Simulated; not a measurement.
**Nudged elastic band run: C4H7FS**

The input (input.yaml):

```yaml
crystal:
  periodic: [false, false, false]
  atoms:
    - { symbol: C, position_ang: [-1.032887, -1.283541, 0.914656] }
    - { symbol: C, position_ang: [0.230846, -0.895877, 0.663045] }
    - { symbol: C, position_ang: [0.692082, -0.308792, -0.650632] }
    - { symbol: C, position_ang: [0.157558, 1.100198, -0.93605] }
    - { symbol: F, position_ang: [-1.210085, 1.022993, -1.174057] }
    - { symbol: S, position_ang: [0.531411, 2.332361, 0.359528] }
    - { symbol: H, position_ang: [-1.822167, -1.197973, 0.150483] }
    - { symbol: H, position_ang: [-1.321232, -1.696428, 1.894141] }
    - { symbol: H, position_ang: [0.987868, -0.984913, 1.462919] }
    - { symbol: H, position_ang: [1.798452, -0.266868, -0.693619] }
    - { symbol: H, position_ang: [0.356698, -0.946346, -1.497815] }
    - { symbol: H, position_ang: [0.641149, 1.511043, -1.849887] }
    - { symbol: H, position_ang: [0.010707, 1.579443, 1.372089] }
basis:
  gaussian: { orbitals: def2-SVP }
hamiltonian:
  xc: pbe
  dispersion: d4
neb:
  order_check: false
  images: 5
  f_tol: 0.05
  max_iterations: 60
  spring: 0.5
  final_atoms:
    - { symbol: C, position_ang: [-1.01706086, -1.74259177, 0.88226516] }
    - { symbol: C, position_ang: [-0.02083504, -0.87634497, 0.62882278] }
    - { symbol: C, position_ang: [0.37456984, -0.39835555, -0.74464161] }
    - { symbol: C, position_ang: [-0.1541664, 0.98141319, -1.09843329] }
    - { symbol: F, position_ang: [-1.52207181, 0.99928356, -1.02243806] }
    - { symbol: S, position_ang: [0.51003048, 2.39966359, -0.25320109] }
    - { symbol: H, position_ang: [-1.58065798, -2.2224822, 0.064642] }
    - { symbol: H, position_ang: [-1.30706761, -2.00469443, 1.91179793] }
    - { symbol: H, position_ang: [0.51345471, -0.40667694, 1.47583517] }
    - { symbol: H, position_ang: [1.48005094, -0.39100878, -0.86475077] }
    - { symbol: H, position_ang: [-0.03004201, -1.08771324, -1.51759561] }
    - { symbol: H, position_ang: [1.80227822, 2.17299979, -0.61763047] }
    - { symbol: H, position_ang: [0.97191753, 2.54180776, 1.17012886] }
  initial_path:
    images:
      - { positions_ang: [[-1.032887, -1.283541, 0.914656], [0.230846, -0.895877, 0.663045], [0.692082, -0.308792, -0.650632], [0.157558, 1.100198, -0.93605], [-1.210085, 1.022993, -1.174057], [0.531411, 2.332361, 0.359528], [-1.822167, -1.197973, 0.150483], [-1.321232, -1.696428, 1.894141], [0.987868, -0.984913, 1.462919], [1.798452, -0.266868, -0.693619], [0.356698, -0.946346, -1.497815], [0.641149, 1.511043, -1.849887], [0.010707, 1.579443, 1.372089]] }
      - { positions_ang: [[-0.99765631, -1.43929248, 0.92384397], [0.1543226, -0.87465823, 0.67248839], [0.58919123, -0.33005869, -0.66664608], [0.16841365, 1.10283996, -0.965774], [-1.2149966, 1.11529598, -1.10567295], [0.66986259, 2.32215253, 0.26269094], [-1.72740569, -1.51235438, 0.14397817], [-1.27531039, -1.79378597, 1.90830357], [0.84857439, -0.79358055, 1.50090951], [1.69667456, -0.36638672, -0.72396585], [0.20311696, -0.96132266, -1.46938175], [0.87271926, 1.73833742, -1.74694633], [0.03289375, 1.75811378, 1.28097341]] }
      - { positions_ang: [[-0.96242563, -1.59504396, 0.93303194], [0.0777992, -0.85343946, 0.68193177], [0.48630046, -0.35132538, -0.68266017], [0.17926929, 1.10548192, -0.99549799], [-1.21990821, 1.20759897, -1.0372889], [0.80831419, 2.31194407, 0.16585389], [-1.63264437, -1.82673576, 0.13747334], [-1.22938878, -1.89114394, 1.92246613], [0.70928078, -0.60224811, 1.53890002], [1.59489712, -0.46590544, -0.75431269], [0.04953593, -0.97629932, -1.4409485], [1.10428952, 1.96563184, -1.64400566], [0.0550805, 1.93678457, 1.18985782]] }
      - { positions_ang: [[-0.92719494, -1.75079544, 0.94221991], [0.0012758, -0.83222069, 0.69137516], [0.38340969, -0.37259207, -0.69867425], [0.19012494, 1.10812389, -1.02522199], [-1.22481981, 1.29990195, -0.96890485], [0.94676578, 2.3017356, 0.06901683], [-1.53788306, -2.14111715, 0.13096851], [-1.18346717, -1.98850191, 1.9366287], [0.56998717, -0.41091566, 1.57689053], [1.49311968, -0.56542416, -0.78465954], [-0.10404511, -0.99127598, -1.41251525], [1.33585978, 2.19292626, -1.54106498], [0.07726725, 2.11545535, 1.09874223]] }
      - { positions_ang: [[-0.95715025, -1.74806088, 0.92223499], [-0.00609448, -0.84692878, 0.67052437], [0.38046307, -0.3811799, -0.7139967], [0.07536116, 1.06588699, -1.04962576], [-1.32390381, 1.19969582, -0.98674925], [0.80118734, 2.33437827, -0.03838914], [-1.55214137, -2.16823883, 0.10885968], [-1.22466732, -1.99389942, 1.92835178], [0.55114302, -0.40950276, 1.54320541], [1.48876343, -0.5072857, -0.81135662], [-0.07937741, -1.02342173, -1.44754204], [1.49133259, 2.1862841, -1.23325348], [0.37548401, 2.25757282, 1.12253777]] }
      - { positions_ang: [[-0.98710555, -1.74532633, 0.90225008], [-0.01346476, -0.86163688, 0.64967357], [0.37751646, -0.38976772, -0.72931915], [-0.03940262, 1.02365009, -1.07402952], [-1.42298781, 1.09948969, -1.00459365], [0.65560891, 2.36702093, -0.14579512], [-1.56639967, -2.19536052, 0.08675084], [-1.26586746, -1.99929692, 1.92007486], [0.53229887, -0.40808985, 1.50952029], [1.48440718, -0.44914724, -0.8380537], [-0.05470971, -1.05556749, -1.48256883], [1.64680541, 2.17964194, -0.92544198], [0.67370077, 2.39969029, 1.14633332]] }
      - { positions_ang: [[-1.01706086, -1.74259177, 0.88226516], [-0.02083504, -0.87634497, 0.62882278], [0.37456984, -0.39835555, -0.74464161], [-0.1541664, 0.98141319, -1.09843329], [-1.52207181, 0.99928356, -1.02243806], [0.51003048, 2.39966359, -0.25320109], [-1.58065798, -2.2224822, 0.064642], [-1.30706761, -2.00469443, 1.91179793], [0.51345471, -0.40667694, 1.47583517], [1.48005094, -0.39100878, -0.86475077], [-0.03004201, -1.08771324, -1.51759561], [1.80227822, 2.17299979, -0.61763047], [0.97191753, 2.54180776, 1.17012886]] }
```

Command:

```bash
$ dft run input.yaml --threads 2 --pin off --max-ram 3072MiB --backend cpu --events-out ev --progress --plain --runs-dir out
```

Output, in part (warnings, iteration lines, the closing report on the highest movable image, with atoms numbered from 0):

```
NEB end point (image 0): max|allowed force component| = 1.948e-2 eV/Å (the criterion of neb.relax_end_points is 1.000e-2)
NEB end point (image 6): max|allowed force component| = 9.920e-3 eV/Å (the criterion of neb.relax_end_points is 1.000e-2)
NEB iter   1: max|band force component| = 5.994e0 eV/Å  barrier→ = 4.9550 eV  barrier← = 1.9361 eV  Δτ_max = 0.2000 Å  (219 SCF iters)
NEB iter   2: max|band force component| = 2.841e0 eV/Å  barrier→ = 3.9720 eV  barrier← = 0.9531 eV  Δτ_max = 0.2000 Å  (183 SCF iters)
NEB iter   3: max|band force component| = 3.077e0 eV/Å  barrier→ = 3.5347 eV  barrier← = 0.5158 eV  Δτ_max = 0.1013 Å  (177 SCF iters)
NEB iter   4: max|band force component| = 1.580e0 eV/Å  barrier→ = 3.4243 eV  barrier← = 0.4054 eV  Δτ_max = 0.1973 Å  (155 SCF iters)
NEB iter   5: max|band force component| = 2.192e0 eV/Å  barrier→ = 3.3634 eV  barrier← = 0.3445 eV  Δτ_max = 0.0557 Å  (159 SCF iters)
NEB iter   6: max|band force component| = 9.839e-1 eV/Å  barrier→ = 3.3281 eV  barrier← = 0.3092 eV  Δτ_max = 0.0679 Å  (160 SCF iters)
NEB iter   7: max|band force component| = 1.012e0 eV/Å  barrier→ = 3.3247 eV  barrier← = 0.3059 eV  CI = image 5  Δτ_max = 0.1005 Å  (162 SCF iters)
NEB iter   8: max|band force component| = 1.203e0 eV/Å  barrier→ = 3.5046 eV  barrier← = 0.4857 eV  CI = image 5  Δτ_max = 0.1987 Å  (158 SCF iters)
NEB iter   9: max|band force component| = 9.557e-1 eV/Å  barrier→ = 3.7972 eV  barrier← = 0.7783 eV  CI = image 5  Δτ_max = 0.1979 Å  (167 SCF iters)
NEB iter  10: max|band force component| = 7.270e-1 eV/Å  barrier→ = 3.8337 eV  barrier← = 0.8148 eV  CI = image 5  Δτ_max = 0.1954 Å  (165 SCF iters)
NEB iter  11: max|band force component| = 3.847e-1 eV/Å  barrier→ = 3.8063 eV  barrier← = 0.7874 eV  CI = image 5  Δτ_max = 0.0453 Å  (160 SCF iters)
NEB iter  12: max|band force component| = 2.033e-1 eV/Å  barrier→ = 3.7955 eV  barrier← = 0.7766 eV  CI = image 5  Δτ_max = 0.0471 Å  (156 SCF iters)
NEB iter  13: max|band force component| = 1.538e-1 eV/Å  barrier→ = 3.7898 eV  barrier← = 0.7710 eV  CI = image 5  Δτ_max = 0.0310 Å  (147 SCF iters)
NEB iter  14: max|band force component| = 1.662e-1 eV/Å  barrier→ = 3.7866 eV  barrier← = 0.7677 eV  CI = image 5  Δτ_max = 0.0156 Å  (145 SCF iters)
NEB iter  15: max|band force component| = 1.343e-1 eV/Å  barrier→ = 3.7845 eV  barrier← = 0.7657 eV  CI = image 5  Δτ_max = 0.0312 Å  (142 SCF iters)
NEB iter  16: max|band force component| = 6.160e-2 eV/Å  barrier→ = 3.7824 eV  barrier← = 0.7636 eV  CI = image 5  Δτ_max = 0.0248 Å  (142 SCF iters)
NEB iter  17: max|band force component| = 3.378e-2 eV/Å  barrier→ = 3.7819 eV  barrier← = 0.7630 eV  CI = image 5  Δτ_max = 0.0000 Å  (304 SCF iters)
Total energy: -17788.47815860 eV, -653.7145148649 hartree
Atom 0 at    -1.017871    -1.691953     0.870075 Å, force     0.018090    -0.014914     0.004254 eV/Å
Atom 1 at     0.016209    -0.859377     0.659504 Å, force    -0.002887     0.007952    -0.012460 eV/Å
Atom 2 at     0.446098    -0.356797    -0.695877 Å, force     0.005466     0.004091     0.009425 eV/Å
Atom 3 at    -0.096575     1.030103    -1.018580 Å, force     0.029813    -0.008693     0.001699 eV/Å
Atom 4 at    -1.463536     1.023908    -0.980580 Å, force    -0.000204     0.014344    -0.001107 eV/Å
Atom 5 at     0.613821     2.417214    -0.157716 Å, force    -0.028779     0.010600     0.015159 eV/Å
Atom 6 at    -1.591731    -2.114638     0.028163 Å, force    -0.001895    -0.003254     0.002458 eV/Å
Atom 7 at    -1.325504    -1.987546     1.885470 Å, force    -0.007982     0.005428    -0.000690 eV/Å
Atom 8 at     0.559427    -0.445158     1.528937 Å, force    -0.002622    -0.000445     0.002348 eV/Å
Atom 9 at     1.553513    -0.336582    -0.778748 Å, force    -0.002768    -0.008188    -0.001547 eV/Å
Atom 10 at     0.077750    -1.041869    -1.490075 Å, force    -0.009624     0.007172    -0.001327 eV/Å
Atom 11 at     1.465419     1.914083    -1.185289 Å, force     0.003472    -0.012766    -0.021128 eV/Å
Atom 12 at     0.783381     2.413912     1.349517 Å, force    -0.000080    -0.001328     0.002914 eV/Å
Dipole moment:     0.380593     0.005893     0.133294 e Å
```

It converged. Neighbouring images differ by up to 1.8 eV, so the band resolves the path poorly. Another band between the same ends (5 images) ends at a top of the same energy, where a vibrational analysis finds 1 clearly imaginary mode. The orbitals stay closed-shell, which can raise the energy where a bond breaks towards radicals; this wasn't checked here.

Final band (atoms are numbered from 1 in the order of the input):

```json
{"image": "0", "path coordinate (Å)": "0.00", "energy (kcal/mol)": "0.0", "C4–H12 (Å)": "1.11", "S6–H12 (Å)": "2.36"}
{"image": "1", "path coordinate (Å)": "0.61", "energy (kcal/mol)": "0.1", "C4–H12 (Å)": "1.11", "S6–H12 (Å)": "2.36"}
{"image": "2", "path coordinate (Å)": "1.23", "energy (kcal/mol)": "0.3", "C4–H12 (Å)": "1.11", "S6–H12 (Å)": "2.35"}
{"image": "3", "path coordinate (Å)": "1.85", "energy (kcal/mol)": "5.8", "C4–H12 (Å)": "1.12", "S6–H12 (Å)": "2.16"}
{"image": "4", "path coordinate (Å)": "2.47", "energy (kcal/mol)": "48.3", "C4–H12 (Å)": "1.28", "S6–H12 (Å)": "1.74"}
{"image": "5", "path coordinate (Å)": "3.09", "energy (kcal/mol)": "87.2", "C4–H12 (Å)": "1.80", "S6–H12 (Å)": "1.43"}
{"image": "6", "path coordinate (Å)": "3.92", "energy (kcal/mol)": "69.6", "C4–H12 (Å)": "2.34", "S6–H12 (Å)": "1.36"}
```

Time of the run: 3.2 min on 2 threads of Arm Neoverse V2 (shared host), peak memory 0.17 GiB.
